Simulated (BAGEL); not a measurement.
# HF/STO-3G (density fitting with qzvpp-jkfit) run of [CHO2]− (formate(1-))

Aim: the vertical singlet–triplet gap of [CHO2]− (formate(1-)) at HF/STO-3G (density fitting with qzvpp-jkfit), from 2 runs. 

The calculation is run with BAGEL 1.2.2.

2 further runs of the same task are left out: 2 set aside as unsound or not needed.

## 1. Starting point

[CHO2]−: 4 atoms, total charge -1, spin state singlet. As SMILES, `O=C[O-]`. Geometry: relaxed at GFN2-xTB.

Bond lengths: O1–C2 1.230 Å, C2–O3 1.230 Å, C2–H4 1.190 Å. Angles: O1–C2–O3 131.6°, O1–C2–H4 114.2°, O3–C2–H4 114.2°.

## 2. A single-point energy at HF/STO-3G (density fitting with qzvpp-jkfit)

input.json reads:

```json
{ "bagel" : [

{
  "title" : "molecule",
  "basis" : "sto-3g",
  "df_basis" : "qzvpp-jkfit",
  "angstrom" : true,
  "geometry" : [
    { "atom" : "O", "xyz" : [   -1.175990,    0.014290,    0.420220 ] },
    { "atom" : "C", "xyz" : [   -0.016140,   -0.039450,    0.015480 ] },
    { "atom" : "O", "xyz" : [    0.782030,   -0.972240,   -0.052910 ] },
    { "atom" : "H", "xyz" : [    0.410090,    0.997400,   -0.382790 ] }
  ]
},
{
  "title" : "hf",
  "charge" : -1
},
{
  "title" : "print",
  "file" : "orbitals.molden",
  "orbitals" : true
}

]}
```

Command:

```console
$ BAGEL_NUM_THREADS=1 BAGEL input.json > input.out
```

The log of the run:

```text
* using 1 threads per process

  ===============================================================
  ===============================================================

  *** Geometry ***

  { "atom" : "O", "xyz" : [     -2.222299,      0.027004,      0.794101 ] },
  { "atom" : "C", "xyz" : [     -0.030500,     -0.074550,      0.029253 ] },
  { "atom" : "O", "xyz" : [      1.477823,     -1.837267,     -0.099985 ] },
  { "atom" : "H", "xyz" : [      0.774958,      1.884813,     -0.723368 ] },

  Number of auxiliary basis functions:      247

  Since a DF basis is specified, we compute 2- and 3-index integrals:
    o Being stored without compression. Storage requirement is 0.001 GB

  Number of basis functions:       16
  Number of electrons      :       23

    * METHOD: MOLECULE                             0.05

  *** RHF ***

  === Nuclear Repulsion ===
    63.2512556005

      * DIIS with orbital gradients will be used.

  === RHF iteration (sto-3g) ===
      0       -185.30079503          0.04661844           0.00
      1       -185.42822033          0.01934423           0.00
      2       -185.45117627          0.00179824           0.00
      3       -185.45165141          0.00029683           0.00
      4       -185.45166645          0.00005798           0.00
      5       -185.45166697          0.00001409           0.00
      6       -185.45166701          0.00000226           0.00
      7       -185.45166701          0.00000059           0.00
      8       -185.45166701          0.00000011           0.00
      9       -185.45166701          0.00000002           0.00
     10       -185.45166701          0.00000001           0.00
    * SCF iteration converged.

    * Permanent dipole moment:
           (   -0.070642,    -0.171394,     0.065370) a.u.

    * METHOD: HF                                   0.06

    * METHOD: PRINT                                0.00

  ===============================================================
```

It took 0.34 s on 1 thread of Intel Xeon Platinum 8259CL at 2.50GHz (Skylake/Cascade Lake), shared host; peak memory 0.081 GiB.

## 3. The triplet at the same level

hf.json reads:

```json
{ "bagel" : [

{
  "title" : "molecule",
  "basis" : "sto-3g",
  "df_basis" : "qzvpp-jkfit",
  "angstrom" : true,
  "geometry" : [
    { "atom" : "O", "xyz" : [   -1.175990,    0.014290,    0.420220 ] },
    { "atom" : "C", "xyz" : [   -0.016140,   -0.039450,    0.015480 ] },
    { "atom" : "O", "xyz" : [    0.782030,   -0.972240,   -0.052910 ] },
    { "atom" : "H", "xyz" : [    0.410090,    0.997400,   -0.382790 ] }
  ]
},
{
  "title" : "uhf",
  "charge" : -1,
  "nopen" : 2
},
{
  "title" : "print",
  "file" : "orbitals.molden",
  "orbitals" : true
}

]}
```

Command:

```console
$ BAGEL_NUM_THREADS=1 BAGEL hf.json > hf.out
```

The log of the run:

```text
* using 1 threads per process

  ===============================================================
  ===============================================================

  *** Geometry ***

  { "atom" : "O", "xyz" : [     -2.222299,      0.027004,      0.794101 ] },
  { "atom" : "C", "xyz" : [     -0.030500,     -0.074550,      0.029253 ] },
  { "atom" : "O", "xyz" : [      1.477823,     -1.837267,     -0.099985 ] },
  { "atom" : "H", "xyz" : [      0.774958,      1.884813,     -0.723368 ] },

  Number of auxiliary basis functions:      247

  Since a DF basis is specified, we compute 2- and 3-index integrals:
    o Being stored without compression. Storage requirement is 0.001 GB

  Number of basis functions:       16
  Number of electrons      :       23

    * METHOD: MOLECULE                             0.05

  *** Open-shell HF ***

  === Nuclear Repulsion ===
    63.2512556005

      * DIIS with orbital gradients will be used.

  === UHF iteration (sto-3g) ===
      0       -185.15350450          0.05654250           0.00
      1       -185.23520719          0.01384662           0.00
      2       -185.24050825          0.00353019           0.00
      3       -185.24105796          0.00107517           0.00
      4       -185.24121012          0.00018462           0.00
      5       -185.24121384          0.00003093           0.00
      6       -185.24121399          0.00000818           0.00
      7       -185.24121402          0.00000661           0.00
      8       -185.24121403          0.00000869           0.00
      9       -185.24121402          0.00000704           0.00
     10       -185.24121402          0.00000378           0.00
     11       -185.24121402          0.00000060           0.00
     12       -185.24121402          0.00000018           0.00
     13       -185.24121402          0.00000005           0.00
     14       -185.24121402          0.00000002           0.00
     15       -185.24121402          0.00000002           0.00
     16       -185.24121402          0.00000002           0.00
     17       -185.24121402          0.00000001           0.00
     18       -185.24121402          0.00000001           0.00
     19       -185.24121402          0.00000001           0.00
     20       -185.24121402          0.00000001           0.00
     21       -185.24121402          0.00000001           0.00
     22       -185.24121402          0.00000001           0.00
     23       -185.24121402          0.00000001           0.00
     24       -185.24121402          0.00000001           0.00
     25       -185.24121402          0.00000001           0.00
     26       -185.24121402          0.00000001           0.00
     27       -185.24121402          0.00000002           0.00
     28       -185.24121402          0.00000001           0.00
    * SCF iteration converged.

    * S^2 (UHF) is 2.0173

    * Permanent dipole moment:
           (   -0.104716,    -0.254764,     0.098173) a.u.

    * METHOD: UHF                                  0.16

    * METHOD: PRINT                                0.00

  ===============================================================
```

It took 0.44 s on 1 thread of Intel Xeon Platinum 8259CL at 2.50GHz (Skylake/Cascade Lake), shared host; peak memory 0.081 GiB.

## 4. Summary of results

Level: HF/STO-3G (density fitting with qzvpp-jkfit).

| quantity | value |
| --- | --- |
| singlet: total energy | -185.45167 Eh |
| singlet: HOMO energy | 2.13 eV |
| singlet: LUMO energy | 18.99 eV |
| singlet: HOMO–LUMO gap (to an unbound level, set by the basis) | 16.85 eV |
| triplet: total energy | -185.24121 Eh |
| triplet: ⟨S²⟩ | 2.017 |
| vertical energy of the triplet above the singlet | 5.727 eV |

At this shape the triplet lies 5.73 eV (132 kcal/mol) above the singlet. For an anion a state so high probably lies above electron detachment. In a minimal basis such a difference can be off by several eV, whatever the method. The HOMO (singlet) lies at positive energy, 2.13 eV: the electron is unbound at this level or held by a compact basis; values depend on the basis.
